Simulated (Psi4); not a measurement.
# C3HF3 (3,3,3-trifluoroprop-1-yne): PBE/cc-pVDZ

What is the energy change on altering one bond length of C3HF3 (3,3,3-trifluoroprop-1-yne) at PBE/cc-pVDZ? 

The calculation is run with Psi4 1.11.

4 further runs of the same task are left out: 4 that didn't finish. Runs told in other sessions of the task aren't counted.

## 1. The system as given

The species is C3HF3 (7 atoms), meant as a singlet with charge 0. As SMILES, `C#CC(F)(F)F`. Geometry: relaxed at PBE0-D4/def2-TZVP.

Bond lengths: C1–C2 1.195 Å, C2–C3 1.461 Å, C3–F4 1.335 Å, C3–F5 1.335 Å, C3–F6 1.335 Å, C1–H7 1.066 Å. Angles: C1–C2–C3 180.0°, C2–C3–F4 111.2°, C2–C3–F5 111.2°, C2–C3–F6 111.2°, F4–C3–F5 107.7°, F4–C3–F6 107.7°, F5–C3–F6 107.7°, C2–C1–H7 180.0°.

## 2. A single-point energy at PBE/cc-pVDZ

Contents of input.json:

```json
{
  "schema_name": "qcschema_input",
  "schema_version": 1,
  "molecule": {
    "schema_name": "qcschema_molecule",
    "schema_version": 2,
    "symbols": ["C", "C", "C", "F", "F", "F", "H"],
    "geometry": [2.34348716, -2.31361059, 0.10746872, 0.73672863, -0.72728, 0.03369382, -1.22732043, 1.21167349, -0.05629494, -3.45785866, 0.22174046, -0.69609952, -0.66833944, 2.99863631, -1.74712739, -1.50229447, 2.33628731, 2.1851848, 3.77561611, -3.72744699, 0.1731745],
    "molecular_charge": 0,
    "molecular_multiplicity": 1,
    "fix_symmetry": "c1"
  },
  "driver": "energy",
  "model": {
    "method": "pbe",
    "basis": "cc-pVDZ"
  },
  "keywords": {
    "puream": true,
    "e_convergence": 1e-09,
    "d_convergence": 1e-08,
    "scf_type": "pk",
    "dft_radial_points": 99,
    "dft_spherical_points": 590,
    "scf_properties": ["MAYER_INDICES", "MULLIKEN_CHARGES", "WIBERG_LOWDIN_INDICES"]
  }
}
```

The run is started by

```
$ psi4 --qcschema input.json -n 1 --memory 2200MB
```

stdout:

```text
[...]
  Running in c1 symmetry.
[...]
  Nuclear repulsion =  231.021486260133770
[...]
  Multiplicity = 1
[...]
  Nalpha       = 23
  Nbeta        = 23
[...]
    Number of basis functions: 89
[...]
   @RKS iter   1:  -413.74403537416083   -9.13014e-02   7.20176e-03 ADIIS/DIIS
[...]
   @RKS iter  11:  -413.96660028415090   -1.36424e-12   2.52752e-09 DIIS
[...]
    Orbital Energies [Eh]
    ---------------------
    Doubly Occupied:
       1A    -24.306639     2A    -24.306596     3A    -24.306596
       4A    -10.148583     5A     -9.933174     6A     -9.927012
       7A     -1.220618     8A     -1.129445     9A     -1.129444
      10A     -0.732513    11A     -0.655727    12A     -0.568382
      13A     -0.536309    14A     -0.536308    15A     -0.492057
      16A     -0.403208    17A     -0.403208    18A     -0.368667
      19A     -0.368667    20A     -0.358832    21A     -0.342005
      22A     -0.282206    23A     -0.282205
[...]
  @RKS Final Energy:  -413.96660028415090
   => Energetics <=
    Nuclear Repulsion Energy =            231.0214862601337700
    One-Electron Energy =               -1030.5348833665370876
    Two-Electron Energy =                 433.1340109712466528
    DFT Exchange-Correlation Energy =     -47.5872141489942209
    Empirical Dispersion Energy =           0.0000000000000000
    VV10 Nonlocal Energy =                  0.0000000000000000
    Total Energy =                       -413.9666002841508998
[...]
 Multipole Moments:
 ------------------------------------------------------------------------------------
     Multipole            Electronic (a.u.)      Nuclear  (a.u.)        Total (a.u.)
 ------------------------------------------------------------------------------------
 L = 1.  Multiply by 2.5417464519 to convert [e a0] to [Debye]
 Dipole X            :         -3.2837745            3.8209523            0.5371778
 Dipole Y            :          3.2418764           -3.7721937           -0.5303173
 Dipole Z            :         -0.1505657            0.1752039            0.0246382
 Magnitude           :                                                    0.7552506
[...]
  Mulliken Charges: (a.u.)
   Center  Symbol    Alpha    Beta     Spin     Total
       1     C     3.17828  3.17828  0.00000 -0.35655
       2     C     2.82721  2.82721  0.00000  0.34558
       3     C     2.81889  2.81889  0.00000  0.36223
       4     F     4.55707  4.55707  0.00000 -0.11414
       5     F     4.55707  4.55707  0.00000 -0.11414
       6     F     4.55707  4.55707  0.00000 -0.11414
       7     H     0.50442  0.50442  0.00000 -0.00884
   Total alpha = 23.00000, Total beta = 23.00000, Total charge =  0.00000
  Mayer Bond Indices:
[...]
```

The result, in JSON:

```text
{
 "driver": "energy",
 "model": {
  "method": "pbe",
  "basis": "cc-pVDZ"
 },
 "success": true,
 "return_result": -413.9666002841509,
 "properties": {
  "calcinfo_nbasis": 89,
  "calcinfo_nmo": 89,
  "calcinfo_nalpha": 23,
  "calcinfo_nbeta": 23,
  "calcinfo_natom": 7,
  "nuclear_repulsion_energy": 231.02148626013377,
  "return_energy": -413.9666002841509,
  "scf_one_electron_energy": -1030.534883366537,
  "scf_two_electron_energy": 433.13401097124665,
  "scf_xc_energy": -47.58721414899422,
  "scf_dipole_moment": [0.5371777603188184, -0.530317325796319, 0.02463822708102162],
  "scf_total_energy": -413.9666002841509,
  "scf_iterations": 11
 }
}
```

Run time: 14 s. Hardware: 1 thread of Intel Xeon Platinum 8488C (Sapphire Rapids), shared host; peak memory 1.2 GiB.

## 3. The distorted shape

Contents of c3hf3.py:

```python
import psi4

psi4.set_memory(2200000000)
psi4.set_num_threads(1)
psi4.set_output_file('run.log', False)

geom = psi4.geometry("""
0 1
C      1.283771    -1.402836    -0.298953
C      0.433511    -0.563386    -0.337993
C     -0.605819     0.462664    -0.385613
F     -1.786169    -0.061186    -0.724183
F     -0.310019     1.408284    -1.280363
F     -0.794980     1.236310     1.156350
H      2.041621    -2.151006    -0.264183
symmetry c1
""")

psi4.set_options({
    'basis': 'cc-pVDZ',
    'reference': 'rks',
    'puream': True,
    'e_convergence': 1e-09,
    'd_convergence': 1e-08,
    'scf_type': 'pk',
    'dft_radial_points': 99,
    'dft_spherical_points': 590,
})

e, wfn = psi4.energy('pbe', molecule=geom, return_wfn=True)
psi4.oeprop(wfn, 'LOWDIN_CHARGES', 'QUADRUPOLE', 'MULLIKEN_CHARGES')
print('E =', round(e, 9))
```

The run is started by

```
$ python c3hf3.py
```

run.log, cut to the lines that bear on the results:

```text
[...]
  Running in c1 symmetry.
[...]
  Nuclear repulsion =  218.459156736790419
[...]
  Multiplicity = 1
[...]
  Nalpha       = 23
  Nbeta        = 23
[...]
    Number of basis functions: 89
[...]
   @RKS iter   1:  -413.69226539742664   -3.65091e-01   7.42361e-03 DIIS/ADIIS
[...]
   @RKS iter  12:  -413.92375128291945   -1.21076e-11   7.77109e-09 DIIS
[...]
  @RKS Final Energy:  -413.92375128291945
   => Energetics <=
    Nuclear Repulsion Energy =            218.4591567367904190
    One-Electron Energy =               -1005.7159271591386869
    Two-Electron Energy =                 420.7687252840744350
    DFT Exchange-Correlation Energy =     -47.4357061446456285
    Empirical Dispersion Energy =           0.0000000000000000
    VV10 Nonlocal Energy =                  0.0000000000000000
    Total Energy =                       -413.9237512829194543
[...]
 Multipole Moments:
 ------------------------------------------------------------------------------------
     Multipole            Electronic (a.u.)      Nuclear  (a.u.)        Total (a.u.)
 ------------------------------------------------------------------------------------
 L = 1.  Multiply by 2.5417464519 to convert [e a0] to [Debye]
 Dipole X            :         -3.1637148            3.8454341            0.6817192
 Dipole Y            :          2.9813108           -3.8723206           -0.8910097
 Dipole Z            :         -0.5203288           -0.0243606           -0.5446893
 Magnitude           :                                                    1.2471271
 L = 2.  Multiply by 1.3450342976 to convert [e a0^2] to [Debye ang]
 Quadrupole XX       :       -185.3449612          165.0866234          -20.2583378
 Quadrupole XY       :         88.4806211          -91.7086420           -3.2280209
[...]
  Mulliken Charges: (a.u.)
   Center  Symbol    Alpha    Beta     Spin     Total
       1     C     3.14008  3.14008  0.00000 -0.28016
       2     C     2.77692  2.77692  0.00000  0.44617
       3     C     2.87060  2.87060  0.00000  0.25880
       4     F     4.53728  4.53728  0.00000 -0.07457
       5     F     4.53728  4.53728  0.00000 -0.07457
       6     F     4.63881  4.63881  0.00000 -0.27763
       7     H     0.49902  0.49902  0.00000  0.00196
   Total alpha = 23.00000, Total beta = 23.00000, Total charge =  0.00000
  Lowdin Charges: (a.u.)
[...]
```

The script printed:

```text
E = -413.923751283
```

Run time: 14 s. Hardware: 1 thread of Intel Xeon Platinum 8488C (Sapphire Rapids), shared host; peak memory 1.2 GiB.

## 4. Results

At PBE/cc-pVDZ:

| quantity | value |
| --- | --- |
| first shape: total energy | -413.96660 Eh |
| first shape: dipole moment | 1.92 D |
| first shape: HOMO energy | -7.68 eV |
| first shape: LUMO energy | -0.92 eV |
| first shape: HOMO–LUMO gap | 6.76 eV |
| distorted shape: total energy | -413.92375 Eh |
| distorted shape: dipole moment | 3.17 D |
| distorted shape: HOMO energy | -7.75 eV |
| distorted shape: LUMO energy | -2.79 eV |
| distorted shape: HOMO–LUMO gap | 4.96 eV |
| energy change with the C3–F6 bond stretched from 1.335 to 1.735 Å | 1.166 eV |

What this shows: With the C3–F6 bond stretched from 1.335 to 1.735 Å the energy rises by 1.17 eV (27 kcal/mol). The first shape isn't relaxed at this level, so the change isn't measured from a minimum. Mulliken charges (first shape) run from -0.36 on C1 to +0.36 on C3. Mulliken charges (distorted shape) run from -0.28 on C1 to +0.45 on C2; they depend strongly on the basis.
